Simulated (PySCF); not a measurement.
Isomers of C4H7O (doublet state). The calculation used PBE0-D3(BJ)/def2-SVP geometry optimisation, gas phase (PySCF 2.14.0). One conformer each; no zero-point energy, no entropy. No frequencies were run at this level. Point groups hold within 0.08 Å. The open-shell SCF solutions weren't tested for stability.

Question: Order them by energy at this level, lowest first, and give relative energies in kcal/mol.
A. `[CH3:1][O:2][C@H:3]1[CH:4][CH2:5]1` (doublet state) with C1–O2–C3–C4 87°
B. `[H]/[C:1]=[CH:2]\[CH2:3][CH2:4][OH:5]` (doublet state) with C1–C2–C3–C4 -100°, C2–C3–C4–O5 63°, C3–C4–O5–H -53°
C. `[CH2:1]=[CH:2][O:3][CH:4][CH3:5]` (doublet state) with C1–C2–O3–C4 -179°, C2–O3–C4–C5 -173°
D. `[CH2:1]=[C:2][O:3][CH2:4][CH3:5]` (doublet state) with C1–C2–O3–C4 -3°, C2–O3–C4–C5 -178°
E. `[CH2:1][CH2:2][O:3][CH:4]=[CH2:5]` (doublet state) with H–C1–C2–O3 -177° and 4°, C1–C2–O3–C4 180°, C2–O3–C4–C5 0°
F. `[H]/[C:1]=[CH:2]/[O:3][CH2:4][CH3:5]` (doublet state) with C1–C2–O3–C4 0°, C2–O3–C4–C5 180°

Answer: C (0.0), E (7.0), D (13.2), B (14.8), F (16.6), A (21.3).

As drawn, the highest has a three-membered ring, which the lowest lacks. Neighbours under 5.0 kcal/mol apart (C=[C]OCC and [H]/[C]=C\CCO; [H]/[C]=C\CCO and [H]/[C]=C/OCC; [H]/[C]=C/OCC and CO[C@H]1[CH]C1) can change places with a better method, another conformer or zero-point energy.

```json
{"SMILES": "C=CO[CH]C", "E (Eh)": "-231.33425", "E rel (kcal/mol)": "0.0", "dipole (D)": "1.12", "point group": "–", "A, B, C (MHz)": "28451, 2391, 2241", "⟨S²⟩": "0.755"}
{"SMILES": "[CH2]COC=C", "E (Eh)": "-231.32307", "E rel (kcal/mol)": "7.0", "dipole (D)": "0.88", "point group": "near Cs", "A, B, C (MHz)": "17362, 2968, 2575", "⟨S²⟩": "0.755"}
{"SMILES": "C=[C]OCC", "E (Eh)": "-231.31316", "E rel (kcal/mol)": "13.2", "dipole (D)": "2.24", "point group": "near Cs", "A, B, C (MHz)": "19338, 2753, 2487", "⟨S²⟩": "0.761"}
{"SMILES": "[H]/[C]=C\\CCO", "E (Eh)": "-231.31074", "E rel (kcal/mol)": "14.8", "dipole (D)": "1.28", "point group": "C1", "A, B, C (MHz)": "9183, 3675, 2949", "⟨S²⟩": "0.766"}
{"SMILES": "[H]/[C]=C/OCC", "E (Eh)": "-231.30776", "E rel (kcal/mol)": "16.6", "dipole (D)": "0.43", "point group": "Cs", "A, B, C (MHz)": "17590, 2913, 2581", "⟨S²⟩": "0.764"}
{"SMILES": "CO[C@H]1[CH]C1", "E (Eh)": "-231.30027", "E rel (kcal/mol)": "21.3", "dipole (D)": "0.75", "point group": "C1", "A, B, C (MHz)": "14620, 3550, 3230", "⟨S²⟩": "0.754"}
```

How do the relative energies change in single points at B3LYP/IGLO-III on C O, pcH-1 on H (no added dispersion term) on the same geometries?

| SMILES | PBE0-D3(BJ)/def2-SVP (kcal/mol) | B3LYP/IGLO-III on C O, pcH-1 on H (kcal/mol) | shift |
| --- | --- | --- | --- |
| C=CO[CH]C | 0.0 | 0.0 | 0.0 |
| [CH2]COC=C | 7.0 | 7.3 | +0.3 |
| C=[C]OCC | 13.2 | 13.9 | +0.7 |
| [H]/[C]=C\CCO | 14.8 | 14.3 | -0.5 |
| [H]/[C]=C/OCC | 16.6 | 17.3 | +0.7 |
| CO[C@H]1[CH]C1 | 21.3 | 28.2 | +6.9 |

Each column counts from its own lowest isomer. The order is unchanged; the largest shift is 6.9 kcal/mol.

Time and hardware: 12 timed runs behind this (inputs of 12 atoms) needed 26 s to 1.9 min of wall time each (median 38 s), on one thread (processor not recorded).
